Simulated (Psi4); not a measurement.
**C2H2F4 (norflurane) at wB97X-V/cc-pVDZ**

Aim: the vertical ionisation energy of C2H2F4 (norflurane) at wB97X-V/cc-pVDZ, from 2 runs. 

Program for the calculation: Psi4 1.11.

11 further runs of the same task are left out: 8 that didn't finish, 3 set aside as unsound or not needed.

**1. The molecule**

The species is C2H2F4 (8 atoms), meant as a singlet with charge 0. SMILES: `FCC(F)(F)F`. The coordinates come from a PBE0-D4/def2-TZVP relaxation.

Bond lengths: F1–C2 1.364 Å, C2–C3 1.514 Å, C3–F4 1.332 Å, C3–F5 1.339 Å, C3–F6 1.332 Å, C2–H7 1.092 Å, C2–H8 1.092 Å. Some angles: F1–C2–C3 109.8°, C2–C3–F4 111.9°, C2–C3–F5 108.9°, C2–C3–F6 111.9°, F4–C3–F5 108.1°, F4–C3–F6 107.9°, F5–C3–F6 108.1°, F1–C2–H7 109.7°, F1–C2–H8 109.7°, C3–C2–H7 108.6°.

**2. The energy at wB97X-V/cc-pVDZ**

Input file c2h2f4.xyz:

```xyz
8
C2H2F4
F     -0.224600    -1.506500     0.915200
C     -0.211200    -0.737800    -0.211700
C      0.211200     0.674300     0.135500
F      1.434400     0.711300     0.662400
F      0.217100     1.411800    -0.982100
F     -0.624600     1.243600     1.002900
H      0.502000    -1.148600    -0.930100
H     -1.212300    -0.705100    -0.647900
```

Input file calc.py:

```python
import psi4

psi4.set_memory(1600000000)
psi4.set_num_threads(1)
psi4.set_output_file('run.log', False)

with open('c2h2f4.xyz') as f:
    atoms = ''.join(f.readlines()[2:])
mol = psi4.geometry('0 1\n' + atoms + 'symmetry c1\nno_reorient\nno_com')

psi4.set_options({
    'basis': 'cc-pVDZ',
    'reference': 'rks',
    'puream': True,
    'e_convergence': 1e-09,
    'd_convergence': 1e-08,
    'scf_type': 'pk',
    'dft_radial_points': 99,
    'dft_spherical_points': 590,
})

result = psi4.energy('wb97x-v')
print(f'wb97x-v energy: {result:.10f} Eh')
for k, v in sorted(psi4.core.scalar_variables().items()):
    print(f'{k:45s} {v:18.10f}')
```

Launch:

```console
python calc.py
```

run.log:

```text
[...]
  Running in c1 symmetry.
[...]
  Nuclear repulsion =  273.039960987056872
[...]
  Multiplicity = 1
[...]
  Nalpha       = 25
  Nbeta        = 25
[...]
    Number of basis functions: 94
[...]
   @RKS iter   1:  -476.55716396237204   -3.74050e-01   5.56051e-03 ADIIS/DIIS
[...]
   @RKS iter  12:  -476.65704957294002   -1.36424e-12   2.83719e-09 DIIS
[...]
    Orbital Energies [Eh]
    ---------------------
    Doubly Occupied:
       1A    -24.814250     2A    -24.811207     3A    -24.811179
       4A    -24.781255     5A    -10.530053     6A    -10.387465
       7A     -1.457828     8A     -1.365020     9A     -1.362440
      10A     -1.350470    11A     -0.918770    12A     -0.800222
      13A     -0.718772    14A     -0.717996    15A     -0.696192
      16A     -0.628236    17A     -0.626282    18A     -0.582510
      19A     -0.581573    20A     -0.554350    21A     -0.540361
      22A     -0.539570    23A     -0.520962    24A     -0.474587
      25A     -0.462399
[...]
  @RKS Final Energy:  -476.65704957294002
   => Energetics <=
    Nuclear Repulsion Energy =            273.0399609870568725
    One-Electron Energy =               -1203.5826380317898838
    Two-Electron Energy =                 491.9819088951755361
    DFT Exchange-Correlation Energy =     -38.2994512737650794
    Empirical Dispersion Energy =           0.0000000000000000
    VV10 Nonlocal Energy =                  0.2031698503825014
    Total Energy =                       -476.6570495729400250
[...]
 Multipole Moments:
 ------------------------------------------------------------------------------------
     Multipole            Electronic (a.u.)      Nuclear  (a.u.)        Total (a.u.)
 ------------------------------------------------------------------------------------
 L = 1.  Multiply by 2.5417464519 to convert [e a0] to [Debye]
 Dipole X            :        -12.4891291           12.3028730           -0.1862561
 Dipole Y            :        -27.7286216           27.4144459           -0.3141757
 Dipole Z            :        -23.9760197           23.3388735           -0.6371461
 Magnitude           :                                                    0.7344065
[...]
```

Standard output:

```text
wb97x-v energy: -476.6570495729 Eh
CURRENT ENERGY                                   -476.6570495729
CURRENT REFERENCE ENERGY                         -476.6570495729
DD SOLVATION ENERGY                                 0.0000000000
DFT FUNCTIONAL TOTAL ENERGY                      -476.6570495729
DFT TOTAL ENERGY                                 -476.6570495729
DFT VV10 ENERGY                                     0.2031698504
DFT XC ENERGY                                     -38.2994512738
GRID ELECTRONS ALPHA                               24.9999999457
GRID ELECTRONS BETA                                24.9999999457
GRID ELECTRONS TOTAL                               49.9999998915
NUCLEAR REPULSION ENERGY                          273.0399609871
ONE-ELECTRON ENERGY                             -1203.5826380318
PCM POLARIZATION ENERGY                             0.0000000000
PE ENERGY                                           0.0000000000
SCF ITERATION ENERGY                             -476.6570495729
SCF ITERATIONS                                     12.0000000000
SCF TOTAL ENERGY                                 -476.6570495729
TWO-ELECTRON ENERGY                               491.9819088952
XC GRID RADIAL POINTS                              99.0000000000
XC GRID SPHERICAL POINTS                          590.0000000000
XC GRID TOTAL POINTS                           443233.0000000000
```

Wall time 88 s (1 thread of Intel Xeon 6975P-C (Granite Rapids), shared host); peak memory 0.97 GiB.

**3. The doublet cation**

Input file run_ase.py:

```python
import numpy as np
from ase.calculators.psi4 import Psi4
from ase import Atoms

a = Atoms(['F', 'C', 'C', 'F', 'F', 'F', 'H', 'H'], positions=[
    [-0.224600, -1.506500, 0.915200],
    [-0.211200, -0.737800, -0.211700],
    [0.211200, 0.674300, 0.135500],
    [1.434400, 0.711300, 0.662400],
    [0.217100, 1.411800, -0.982100],
    [-0.624600, 1.243600, 1.002900],
    [0.502000, -1.148600, -0.930100],
    [-1.212300, -0.705100, -0.647900],
])
calc = Psi4(atoms=a, method='wb97x-v', basis='cc-pVDZ', memory='1600MB', num_threads=1, charge=1, multiplicity=2, label='psi4-calc', reference='uks')
calc.psi4.set_options({'puream': True, 'e_convergence': 1e-09, 'd_convergence': 1e-08, 'scf_type': 'pk', 'dft_radial_points': 99, 'dft_spherical_points': 590, 'maxiter': 100})
a.calc = calc

print(f'energy: {a.get_potential_energy():.6f} eV')
```

Launch:

```console
python run_ase.py
```

psi4-calc.dat:

```text
[...]
  Running in c1 symmetry.
[...]
  Nuclear repulsion =  273.039960987056929
[...]
  Multiplicity = 2
[...]
  Nalpha       = 25
  Nbeta        = 24
[...]
    Number of basis functions: 94
[...]
   @UKS iter   1:  -476.06565281159601    1.17461e-01   5.62863e-03 ADIIS/DIIS
[...]
   @UKS iter  17:  -476.17905918136233   -8.41283e-12   8.57880e-09 DIIS
[...]
   @S^2 Observed:                7.540234723E-01
[...]
    Orbital Energies [Eh]
    ---------------------
    Alpha Occupied:
       1A    -25.139279     2A    -25.091535     3A    -25.091525
       4A    -25.090237     5A    -10.837405     6A    -10.705452
       7A     -1.732918     8A     -1.687623     9A     -1.635786
      10A     -1.634285    11A     -1.234935    12A     -1.074496
      13A     -0.997749    14A     -0.992386    15A     -0.990861
      16A     -0.934754    17A     -0.925631    18A     -0.871867
      19A     -0.848384    20A     -0.847610    21A     -0.810379
      22A     -0.805770    23A     -0.782541    24A     -0.778555
      25A     -0.778434
    Alpha Virtual:
[...]
  @UKS Final Energy:  -476.17905918136233
   => Energetics <=
    Nuclear Repulsion Energy =            273.0399609870569293
    One-Electron Energy =               -1189.3195371257377246
    Two-Electron Energy =                 477.9110518961235812
    DFT Exchange-Correlation Energy =     -38.0107787076468142
    Empirical Dispersion Energy =           0.0000000000000000
    VV10 Nonlocal Energy =                  0.2002437688416974
    Total Energy =                       -476.1790591813623337
[...]
 Multipole Moments:
 ------------------------------------------------------------------------------------
     Multipole            Electronic (a.u.)      Nuclear  (a.u.)        Total (a.u.)
 ------------------------------------------------------------------------------------
 L = 1.  Multiply by 2.5417464519 to convert [e a0] to [Debye]
 Dipole X            :          0.6821264           -1.1523862           -0.4702598
 Dipole Y            :          1.6511080           -2.8838426           -1.2327345
 Dipole Z            :          1.5496573           -2.4686435           -0.9189861
 Magnitude           :                                                    1.6078912
[...]
```

On the terminal:

```text
energy: -12957.492196 eV
```

Wall time 2.1 min (1 thread of Intel Xeon 6975P-C (Granite Rapids), shared host); peak memory 0.97 GiB.

**4. Outcome**

Level: wB97X-V/cc-pVDZ.

```
                                          quantity          value
                      singlet C2H2F4: total energy  -476.65705 Eh
                     singlet C2H2F4: dipole moment         1.87 D
                       singlet C2H2F4: HOMO energy      -12.58 eV
                       singlet C2H2F4: LUMO energy        4.15 eV
                     singlet C2H2F4: HOMO–LUMO gap       16.73 eV
                      doublet cation: total energy  -476.17906 Eh
doublet cation: HOMO energy (highest over α and β)      -20.85 eV
 doublet cation: LUMO energy (lowest over α and β)      -13.42 eV
                              doublet cation: ⟨S²⟩          0.754
vertical ionisation energy (to the doublet cation)      13.007 eV
```

In words: Removing an electron at fixed nuclei costs 13.01 eV (300 kcal/mol). −ε(HOMO) before ionisation, 12.58 eV, is 0.42 eV below this ionisation energy.
